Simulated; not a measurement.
The lattice constants in a series of structures.

Cell A: AlNi3 (Cu3Au type, Pm-3m), 4 atoms in the cell; spin state with PBE: parallel moments, net moment 0.4 μB a cell, k-point mesh 14×14×14 on the run's own vectors.
```yaml
crystal:
  lattice:
    - [3.56707, 0.00000, 0.00000]
    - [0.00000, 3.56707, 0.00000]
    - [0.00000, 0.00000, 3.56707]
  atoms:
    - { symbol: Al, position: [0.00000, 0.00000, 0.00000] }
    - { symbol: Ni, position: [0.00000, 0.50000, 0.50000] }
    - { symbol: Ni, position: [0.50000, 0.00000, 0.50000] }
    - { symbol: Ni, position: [0.50000, 0.50000, 0.00000] }
```

Cell B: GaNi3 (Cu3Au type, Pm-3m), 4 atoms in the cell; this is a cell whose start was taken from, or built on, an entry of a structure database, and that this text hasn't matched to a measured one; spin state with PBE: parallel moments, net moment 0.5 μB a cell, k-point mesh 14×14×14 on the run's own vectors.
```yaml
crystal:
  lattice:
    - [3.58546, 0.00000, 0.00000]
    - [0.00000, 3.58546, 0.00000]
    - [0.00000, 0.00000, 3.58546]
  atoms:
    - { symbol: Ga, position: [0.00000, 0.00000, 0.00000] }
    - { symbol: Ni, position: [0.50000, 0.00000, 0.50000] }
    - { symbol: Ni, position: [0.00000, 0.50000, 0.50000] }
    - { symbol: Ni, position: [0.50000, 0.50000, 0.00000] }
```

Computed with an electronic-structure code (plane waves, PAW), its PAW set soft_1. Each column's cells are at rest at that level. The structures are the rest points that the relaxations reached, not proven lowest. The meshes named are those of the closing points. Distinct lengths of the conventional cell; for sheets those of the run's cell.

Values (Å):

```
system    PBE  r2SCAN (own geometry)
------  -----  ---------------------
A       3.567                  3.528
B       3.585                  3.541
```

With PBE the first length of B exceeds that of A by 0.018 Å. With r2SCAN (own geometry) the first length of B exceeds that of A by 0.013 Å.

The program is a first-principles code.
